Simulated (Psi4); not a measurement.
# C4H6S (2,3-dihydrothiophene): B3LYP/def2-SVP

Aim: the vertical singlet–triplet gap of C4H6S (2,3-dihydrothiophene) at B3LYP/def2-SVP, from 2 runs. 

Program for the calculation: Psi4 1.11.

## (1) The system as given

C4H6S: 11 atoms, total charge 0, spin state singlet. SMILES: `C1=CSCC1`. The shape is that of a PBE0-D4/def2-TZVP optimisation. This is one conformer, not always the lowest.

Bond lengths: C1–C2 1.329 Å, C2–S3 1.749 Å, S3–C4 1.823 Å, C1–C5 1.500 Å, C4–C5 1.528 Å, C1–H6 1.083 Å, C2–H7 1.082 Å, C4–H8 1.089 Å, C4–H9 1.092 Å, C5–H10 1.099 Å, C5–H11 1.093 Å. Some angles: C1–C2–S3 115.0°, C2–C1–C5 114.2°, C2–S3–C4 90.3°, S3–C4–C5 106.7°, C1–C5–C4 106.3°, C1–C2–H7 126.2°, S3–C2–H7 118.7°, C2–C1–H6 123.2°, C5–C1–H6 122.4°, S3–C4–H8 109.2°.

## (2) Energy and forces at B3LYP/def2-SVP

The input, job.py:

```python
import psi4

psi4.set_memory(1600000000)
psi4.set_num_threads(1)
psi4.set_output_file('psi4.out', False)

m = psi4.geometry("""
C      0.53006818     1.99970819    -0.70694654
C      2.39371608     1.43430213     0.88004546
S      2.30678868    -1.63555796     2.10137545
C     -0.90385601    -2.03410120     0.91670614
C     -1.22643225    -0.15779213    -1.25326637
H      0.37265399     3.80930992    -1.64991988
H      3.93554363     2.66356897     1.42069610
H     -1.17786629    -3.99318027     0.34733166
H     -2.20039710    -1.60040905     2.46325800
H     -0.70751346    -1.02782204    -3.06570269
H     -3.19873941     0.43444804    -1.41502692
units bohr
symmetry c1
no_reorient
no_com
""")

options = {'puream': True, 'e_convergence': 1e-09, 'd_convergence': 1e-08, 'scf_type': 'pk', 'dft_radial_points': 99, 'dft_spherical_points': 590}
psi4.set_options(options)

E, wfn = psi4.gradient("b3lyp/def2-SVP", return_wfn=True)
psi4.oeprop(wfn, "WIBERG_LOWDIN_INDICES", "DIPOLE", "MAYER_INDICES", title="B3LYP")
print('gradient / Eh bohr^-1')
print(E.np.round(6))
print(f'energy = {wfn.energy():.10f} Eh')
for k, v in sorted(psi4.core.scalar_variables().items()):
    print(f'{k:45s} {v:18.10f}')
```

On the command line:

```sh
$ python job.py
```

psi4.out:

```text
[...]
  Running in c1 symmetry.
[...]
  Nuclear repulsion =  218.161995801942311
[...]
  Multiplicity = 1
[...]
  Nalpha       = 23
  Nbeta        = 23
[...]
    Number of basis functions: 104
[...]
   @RKS iter   1:  -553.54856687654080    2.10491e-01   8.34600e-03 DIIS/ADIIS
[...]
   @RKS iter  12:  -553.98147820685676   -3.78577e-11   9.50848e-09 DIIS
[...]
    Orbital Energies [Eh]
    ---------------------
    Doubly Occupied:
       1A    -88.834496     2A    -10.213134     3A    -10.204042
       4A    -10.197463     5A    -10.183323     6A     -7.931555
       7A     -5.900644     8A     -5.896818     9A     -5.890416
      10A     -0.854512    11A     -0.724960    12A     -0.720147
      13A     -0.584807    14A     -0.540234    15A     -0.496151
      16A     -0.473019    17A     -0.393705    18A     -0.384634
      19A     -0.378390    20A     -0.361682    21A     -0.325439
      22A     -0.305396    23A     -0.201748
[...]
  @RKS Final Energy:  -553.98147820685676
   => Energetics <=
    Nuclear Repulsion Energy =            218.1619958019423109
    One-Electron Energy =               -1191.6391724392112792
    Two-Electron Energy =                 459.5822005897911708
    DFT Exchange-Correlation Energy =     -40.0865021593790374
    Empirical Dispersion Energy =           0.0000000000000000
    VV10 Nonlocal Energy =                  0.0000000000000000
    Total Energy =                       -553.9814782068567638
[...]
  -Total Gradient:
     Atom            X                  Y                   Z
    ------   -----------------  -----------------  -----------------
       1        0.005191756807    -0.003998410903     0.004937835684
       2       -0.005613857802    -0.002041398034    -0.002999010366
       3       -0.010241157142     0.009186076324    -0.008873376474
       4        0.002829230469     0.001193070397     0.002165144921
       5        0.001562813352    -0.000425914241    -0.000052698994
       6        0.000624875319    -0.005981126910     0.003134505746
       7       -0.005366925278    -0.004375040891    -0.001740350684
       8        0.001491729067     0.006140407783     0.001271349559
       9        0.004516854536    -0.000734325430    -0.004637221133
      10       -0.001080167868     0.002601893679     0.005550002504
      11        0.006086873042    -0.001565706174     0.001246546314
[...]
 Multipole Moments:
 ------------------------------------------------------------------------------------
     Multipole            Electronic (a.u.)      Nuclear  (a.u.)        Total (a.u.)
 ------------------------------------------------------------------------------------
 L = 1.  Multiply by 2.5417464519 to convert [e a0] to [Debye]
 Dipole X            :        -39.1297620           38.6932762           -0.4364857
 Dipole Y            :         18.5850355          -18.4303099            0.1547256
 Dipole Z            :        -31.0402735           30.7418756           -0.2983979
 Magnitude           :                                                    0.5509093
[...]
```

Standard output:

```text
gradient / Eh bohr^-1
[[ 5.1920e-03 -3.9980e-03  4.9380e-03]
 [-5.6140e-03 -2.0410e-03 -2.9990e-03]
 [-1.0241e-02  9.1860e-03 -8.8730e-03]
 [ 2.8290e-03  1.1930e-03  2.1650e-03]
 [ 1.5630e-03 -4.2600e-04 -5.3000e-05]
 [ 6.2500e-04 -5.9810e-03  3.1350e-03]
 [-5.3670e-03 -4.3750e-03 -1.7400e-03]
 [ 1.4920e-03  6.1400e-03  1.2710e-03]
 [ 4.5170e-03 -7.3400e-04 -4.6370e-03]
 [-1.0800e-03  2.6020e-03  5.5500e-03]
 [ 6.0870e-03 -1.5660e-03  1.2470e-03]]
energy = -553.9814782069 Eh
CURRENT ENERGY                                   -553.9814782069
CURRENT REFERENCE ENERGY                         -553.9814782069
DD SOLVATION ENERGY                                 0.0000000000
DFT FUNCTIONAL TOTAL ENERGY                      -553.9814782069
DFT TOTAL ENERGY                                 -553.9814782069
DFT VV10 ENERGY                                     0.0000000000
DFT XC ENERGY                                     -40.0865021594
GRID ELECTRONS ALPHA                               22.9999996885
GRID ELECTRONS BETA                                22.9999996885
GRID ELECTRONS TOTAL                               45.9999993769
NUCLEAR REPULSION ENERGY                          218.1619958019
ONE-ELECTRON ENERGY                             -1191.6391724392
PCM POLARIZATION ENERGY                             0.0000000000
PE ENERGY                                           0.0000000000
SCF ITERATION ENERGY                             -553.9814782069
SCF ITERATIONS                                     12.0000000000
SCF TOTAL ENERGY                                 -553.9814782069
TWO-ELECTRON ENERGY                               459.5822005898
XC GRID RADIAL POINTS                              99.0000000000
XC GRID SPHERICAL POINTS                          590.0000000000
XC GRID TOTAL POINTS                           596910.0000000000
```

Run time: 25 s. Hardware: 1 thread of Intel Xeon 6975P-C (Granite Rapids), shared host; peak memory 0.69 GiB.

## (3) The triplet, same level

The input, c4h6s.inp:

```
memory 1600 MB

molecule geom {
  0 3
  C      0.280500     1.058200    -0.374100
  C      1.266700     0.759000     0.465700
  S      1.220700    -0.865500     1.112000
  C     -0.478300    -1.076400     0.485100
  C     -0.649000    -0.083500    -0.663200
  H      0.197200     2.015800    -0.873100
  H      2.082600     1.409500     0.751800
  H     -0.623300    -2.113100     0.183800
  H     -1.164400    -0.846900     1.303500
  H     -0.374400    -0.543900    -1.622300
  H     -1.692700     0.229900    -0.748800
  symmetry c1
  no_reorient
  no_com
}

set {
  basis                def2-SVP
  reference            uks
  puream               true
  e_convergence        1e-09
  d_convergence        1e-08
  scf_type             pk
  dft_radial_points    99
  dft_spherical_points 590
  maxiter              200
}

E, wfn = gradient("b3lyp", return_wfn=True)
oeprop(wfn, "LOWDIN_CHARGES", "DIPOLE", "WIBERG_LOWDIN_INDICES", title="B3LYP")
print_variables()
```

On the command line:

```sh
$ psi4 -i c4h6s.inp -o c4h6s.out -n 1
```

c4h6s.out:

```text
[...]
  Running in c1 symmetry.
[...]
  Nuclear repulsion =  218.161995706554393
[...]
  Multiplicity = 3
[...]
  Nalpha       = 24
  Nbeta        = 22
[...]
    Number of basis functions: 104
[...]
   @UKS iter   1:  -553.23890104384338    5.20157e-01   9.60713e-03 DIIS/ADIIS
[...]
   @UKS iter  16:  -553.84592514481915   -2.95586e-12   9.57939e-09 DIIS
[...]
   @S^2 Observed:                2.006809019E+00
[...]
  @UKS Final Energy:  -553.84592514481915
   => Energetics <=
    Nuclear Repulsion Energy =            218.1619957065543929
    One-Electron Energy =               -1191.2264289682138951
    Two-Electron Energy =                 459.3246058347774579
    DFT Exchange-Correlation Energy =     -40.1060977179371463
    Empirical Dispersion Energy =           0.0000000000000000
    VV10 Nonlocal Energy =                  0.0000000000000000
    Total Energy =                       -553.8459251448191480
[...]
  -Total Gradient:
     Atom            X                  Y                   Z
    ------   -----------------  -----------------  -----------------
       1        0.130083489469    -0.026171918418     0.101098893258
       2       -0.134073309927     0.041275378082    -0.114044152615
       3       -0.003341903986    -0.015477943505     0.008115294545
       4        0.004772890605     0.005581968584     0.001028994886
       5       -0.008175057823    -0.014980731405    -0.002587051225
       6        0.001646903622    -0.003686812280     0.003830822744
       7       -0.004445961103    -0.000443211712    -0.003005920835
       8        0.001206448536     0.007082242038     0.000333272520
       9        0.004194367148    -0.000239982655    -0.003941685334
      10        0.000504307393     0.008645175139     0.006792623260
      11        0.007629626324    -0.001584413120     0.002381396007
[...]
 Multipole Moments:
 ------------------------------------------------------------------------------------
     Multipole            Electronic (a.u.)      Nuclear  (a.u.)        Total (a.u.)
 ------------------------------------------------------------------------------------
 L = 1.  Multiply by 2.5417464519 to convert [e a0] to [Debye]
 Dipole X            :        -39.1500743           38.6932763           -0.4567981
 Dipole Y            :         18.1737132          -18.4303099           -0.2565967
 Dipole Z            :        -30.8566231           30.7418756           -0.1147474
 Magnitude           :                                                    0.5363519
[...]
```

Run time: 44 s. Hardware: 1 thread of Intel Xeon 6975P-C (Granite Rapids), shared host; peak memory 0.69 GiB.

## (4) What came out

Level: B3LYP/def2-SVP.

| quantity | value |
| --- | --- |
| singlet: total energy | -553.98148 Eh |
| singlet: dipole moment | 1.40 D |
| singlet: HOMO energy | -5.49 eV |
| singlet: LUMO energy | 0.28 eV |
| singlet: HOMO–LUMO gap | 5.77 eV |
| singlet: largest force on an atom | 0.842 eV/Å |
| triplet: total energy | -553.84593 Eh |
| triplet: dipole moment | 1.36 D |
| triplet: HOMO energy (highest over α and β) | -2.03 eV |
| triplet: ⟨S²⟩ | 2.007 |
| triplet: largest force on an atom | 9.297 eV/Å |
| vertical energy of the triplet above the singlet | 3.689 eV |

What this shows: At this shape the triplet lies 3.69 eV (356 kJ/mol) above the singlet. The largest force (singlet) is 0.84 eV/Å: the shape isn't a stationary point for this species at this level.
